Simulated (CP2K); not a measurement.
**CH4FN (SMILES NCF): MNDO**

Aim: the vertical electron affinity of CH4FN at MNDO, from 2 runs. 

Program for the calculation: CP2K 2026.2.

## Step 1: The structure to begin with

CH4FN: 7 atoms, total charge 0, spin state singlet. As SMILES, `NCF`. Geometry: relaxed at GFN2-xTB. This is one conformer, not always the lowest.

Bond lengths: N1–C2 1.407 Å, C2–F3 1.405 Å, N1–H4 1.013 Å, N1–H5 1.013 Å, C2–H6 1.095 Å, C2–H7 1.095 Å. Angles: N1–C2–F3 113.4°, N1–C2–H6 110.8°, N1–C2–H7 110.8°, F3–C2–H6 105.4°, F3–C2–H7 105.4°, C2–N1–H4 112.1°, C2–N1–H5 112.1°, H6–C2–H7 110.8°, H4–N1–H5 109.1°.

## Step 2: Energy and gradient at MNDO

qs.inp

```
&GLOBAL
   PROJECT_NAME qs
   RUN_TYPE ENERGY_FORCE
   PRINT_LEVEL MEDIUM
&END GLOBAL

&FORCE_EVAL
   METHOD Quickstep
   &DFT
      &QS
         METHOD MNDO
         EPS_DEFAULT 1.0E-10
         &SE
            &COULOMB
               CUTOFF [angstrom] 50
               RC_RANGE [angstrom] 0
            &END COULOMB
            &EXCHANGE
               CUTOFF [angstrom] 50
               RC_RANGE [angstrom] 0
            &END EXCHANGE
         &END SE
      &END QS
      &POISSON
         PERIODIC NONE
         POISSON_SOLVER ANALYTIC
      &END POISSON
      &SCF
         SCF_GUESS ATOMIC
         EPS_SCF 1.0E-07
         MAX_SCF 150
         ADDED_MOS 4
         &DIAGONALIZATION
            ALGORITHM STANDARD
         &END DIAGONALIZATION
         &MIXING
            METHOD DIRECT_P_MIXING
            ALPHA 0.4
         &END MIXING
      &END SCF
      &PRINT
         &MOMENTS
            PERIODIC F
            REFERENCE COM
            MAX_MOMENT 1
         &END MOMENTS
         &MO ON
            ENERGIES T
            OCCUPATION_NUMBERS T
            NDIGITS 6
            &EACH
               QS_SCF 0
            &END EACH
            ADD_LAST NUMERIC
         &END MO
         &HIRSHFELD OFF
         &END HIRSHFELD
      &END PRINT
   &END DFT
   &SUBSYS
      &CELL
         ABC 10.8 9.9 10.6
         PERIODIC NONE
      &END CELL
      &COORD
         N     -0.468050    -0.116840    -0.763010
         C      0.438950    -0.106640     0.312510
         F      0.030770     0.713370     1.377940
         H     -1.377590    -0.469980    -0.490400
         H     -0.580040     0.800780    -1.176180
         H      0.545300    -1.108420     0.741010
         H      1.410660     0.287720    -0.001880
      &END COORD
      &TOPOLOGY
         &CENTER_COORDINATES
         &END CENTER_COORDINATES
      &END TOPOLOGY
   &END SUBSYS
   &PRINT
      &FORCES ON
      &END FORCES
   &END PRINT
&END FORCE_EVAL
```

Launch:

```console
$ OMP_NUM_THREADS=1 cp2k.psmp -i qs.inp -o qs.out
```

What it wrote:

```text
CP2K| version string:                                       CP2K version 2026.2
[...]
 GLOBAL| Method name                                                        CP2K
[...]
 GLOBAL| Run type                                                   ENERGY_FORCE
[...]
                             - Atoms:                                          7
[...]
                             - Spherical basis functions:                     16
[...]
 Number of electrons:                                                         20
[...]
     1 P_Mix/Diag. 0.40E+00    0.0     0.82798492       -27.1238214721 -2.71E+01
[...]
    17 DIIS/Diag.  0.84E-07    0.0     0.00000009       -32.0416660790 -7.11E-13
  *** SCF run converged in    17 steps ***
  Core-core repulsion energy [eV]:                           1108.88057324668989
  Core Hamiltonian energy [eV]:                             -1437.75643214356955
  Two-electron integral energy [eV]:                        -1086.04443236604243
  Electronic energy [eV]:                                   -1980.77864832659066
  Total energy [eV]:                                         -871.89807507990076
  Atomic reference energy [eV]:                               869.54289996162356
  Heat of formation [kcal/mol]:                               -54.31163277063008
[...]
 SE_DIPOLE| Moment [Debye]          0.10848105       0.32818283       0.76456472
 SE_DIPOLE| Derivative [a.u.]       0.00000000       0.00000000       0.00000000
 ENERGY| Total FORCE_EVAL ( QS ) energy [hartree]            -32.041666079023315
 FORCES| Atomic forces [hartree/bohr]
 FORCES|   Atom     x               y               z               |f|
 FORCES|      1 -3.55950125E-02  2.39266830E-03 -3.59652807E-02   5.06579825E-02
 FORCES|      2  4.96942629E-03  3.70289138E-02  7.50307667E-02   8.38179670E-02
 FORCES|      3  4.28691097E-03 -1.79234080E-02 -2.87088697E-02   3.41148847E-02
 FORCES|      4  2.28811291E-03  4.83920638E-03 -4.91283000E-03   7.26562301E-03
 FORCES|      5 -4.35439169E-03 -5.35203748E-03  7.87180624E-04   6.94439958E-03
 FORCES|      6  5.83616698E-03 -2.39578989E-02  4.05066644E-03   2.49889908E-02
 FORCES|      7  2.25687870E-02  2.97255590E-03 -1.02816333E-02   2.49779547E-02
 FORCES| Sum     4.71844785E-16 -7.21644966E-16  1.15185639E-15
 FORCES| Total atomic force                                       1.43881274E-15
[...]
```

It took 0.28 s on 1 thread of Arm Neoverse V1, shared host.

## Step 3: The doublet anion

job.inp

```
&GLOBAL
 PROJECT job
 RUN_TYPE ENERGY_FORCE
 PRINT_LEVEL MEDIUM
&END GLOBAL

&FORCE_EVAL
 METHOD Quickstep
 &DFT
  CHARGE -1
  MULTIPLICITY 2
  LSD T
  &QS
   METHOD MNDO
   EPS_DEFAULT 1.0E-10
   &SE
    &COULOMB
     CUTOFF [angstrom] 50
     RC_RANGE [angstrom] 0
    &END COULOMB
    &EXCHANGE
     CUTOFF [angstrom] 50
     RC_RANGE [angstrom] 0
    &END EXCHANGE
   &END SE
  &END QS
  &POISSON
   PERIODIC NONE
   POISSON_SOLVER ANALYTIC
  &END POISSON
  # SCF settings
  &SCF
   SCF_GUESS ATOMIC
   EPS_SCF 1.0E-07
   MAX_SCF 150
   ADDED_MOS 8
   &DIAGONALIZATION
    ALGORITHM STANDARD
   &END DIAGONALIZATION
   &MIXING
    METHOD DIRECT_P_MIXING
    ALPHA 0.4
   &END MIXING
  &END SCF
  &PRINT
   &MOMENTS
    PERIODIC F
    REFERENCE COM
    MAX_MOMENT 1
   &END MOMENTS
   &MO ON
    ENERGIES T
    OCCUPATION_NUMBERS T
    NDIGITS 6
    &EACH
     QS_SCF 0
    &END EACH
    ADD_LAST NUMERIC
   &END MO
   &HIRSHFELD OFF
   &END HIRSHFELD
  &END PRINT
 &END DFT
 # structure
 &SUBSYS
  &CELL
   ABC [angstrom] 10.8 9.9 10.6
   PERIODIC NONE
  &END CELL
  &COORD
   N     -0.468050    -0.116840    -0.763010
   C      0.438950    -0.106640     0.312510
   F      0.030770     0.713370     1.377940
   H     -1.377590    -0.469980    -0.490400
   H     -0.580040     0.800780    -1.176180
   H      0.545300    -1.108420     0.741010
   H      1.410660     0.287720    -0.001880
  &END COORD
  &TOPOLOGY
   &CENTER_COORDINATES
   &END CENTER_COORDINATES
  &END TOPOLOGY
 &END SUBSYS
 # extra output
 &PRINT
  &FORCES ON
  &END FORCES
 &END PRINT
&END FORCE_EVAL
```

Launch:

```console
$ OMP_NUM_THREADS=1 cp2k.psmp job.inp > job.out
```

What it wrote:

```text
CP2K| version string:                                       CP2K version 2026.2
[...]
 GLOBAL| Method name                                                        CP2K
[...]
 GLOBAL| Run type                                                   ENERGY_FORCE
[...]
 *** WARNING in qs_environment.F:2191 :: More ADDED_MOs requested for beta ***
 *** spin than available.                                                  ***
 *** WARNING in qs_environment.F:2210 :: More added MOs requested than     ***
 *** available. The full set of unoccupied MOs will be used. Use           ***
 *** 'ADDED_MOS -1' to always use all available MOs and to get rid of this ***
[...]
                             - Atoms:                                          7
[...]
                             - Spherical basis functions:                     16
[...]
 Number of electrons:                                                         11
[...]
     1 P_Mix/Diag. 0.40E+00    0.0     0.42752528       -27.4055873954 -2.74E+01
[...]
    69 DIIS/Diag.  0.69E-07    0.0     0.00000010       -31.9393837211 -2.27E-13
  *** SCF run converged in    69 steps ***
  Core-core repulsion energy [eV]:                           1108.88057324668989
  Core Hamiltonian energy [eV]:                             -1456.90260448681647
  Two-electron integral energy [eV]:                        -1042.18559867481440
  Electronic energy [eV]:                                   -1977.99540382422356
  Total energy [eV]:                                         -869.11483057753378
  Atomic reference energy [eV]:                               869.54289996162356
  Heat of formation [kcal/mol]:                                 9.87151528929354
[...]
 SE_DIPOLE| Moment [Debye]         -1.77949769      -0.32676811      -2.67866264
 SE_DIPOLE| Derivative [a.u.]       0.00000000       0.00000000       0.00000000
 ENERGY| Total FORCE_EVAL ( QS ) energy [hartree]            -31.939383721130937
 FORCES| Atomic forces [hartree/bohr]
 FORCES|   Atom     x               y               z               |f|
 FORCES|      1 -2.48719371E-02 -1.74527608E-03 -3.13089250E-02   4.00238433E-02
 FORCES|      2  2.21133786E-02  2.06229450E-02  6.45025248E-02   7.12382136E-02
 FORCES|      3  5.06203909E-03 -8.76392951E-03 -1.05753696E-02   1.46379350E-02
 FORCES|      4 -4.33680897E-02 -2.56671066E-02 -7.65740193E-04   5.04001778E-02
 FORCES|      5 -4.31962439E-03  3.71021589E-02 -3.45066538E-02   5.08521239E-02
 FORCES|      6  1.30001219E-02 -2.65211416E-02  1.47670642E-02   3.30218156E-02
 FORCES|      7  3.23841116E-02  4.97234990E-03 -2.11290033E-03   3.28316813E-02
 FORCES| Sum    -1.94289029E-16  6.93889390E-17  8.32667268E-17
 FORCES| Total atomic force                                       2.22477863E-16
[...]
```

Wall time 0.38 s (1 thread of Arm Neoverse V1, shared host).

## Step 4: What came out

At MNDO:

| quantity | value |
| --- | --- |
| singlet CH4FN: total energy | -32.04167 Eh |
| singlet CH4FN: dipole moment | 0.84 D |
| singlet CH4FN: HOMO energy | -11.44 eV |
| singlet CH4FN: LUMO energy | 3.20 eV |
| singlet CH4FN: HOMO–LUMO gap | 14.64 eV |
| singlet CH4FN: heat of formation at this unrelaxed shape | -54.3 kcal/mol |
| singlet CH4FN: largest force on an atom | 4.310 eV/Å |
| doublet anion: total energy | -31.93938 Eh |
| doublet anion: HOMO energy (highest over α and β) | 2.37 eV |
| doublet anion: LUMO energy (lowest over α and β) | 10.11 eV |
| doublet anion: heat of formation at this unrelaxed shape | 9.9 kcal/mol |
| doublet anion: largest force on an atom | 3.663 eV/Å |
| vertical electron affinity (to the doublet anion) | -2.783 eV |

What this shows: The anion lies 2.78 eV (64 kcal/mol) above the neutral: the electron isn't bound at this level. The largest force (singlet CH4FN) is 4.31 eV/Å: the shape isn't a stationary point for this species at this level. The HOMO (doublet anion) lies at positive energy, 2.37 eV: the electron is unbound at this level or held by a compact basis; values depend on the basis.
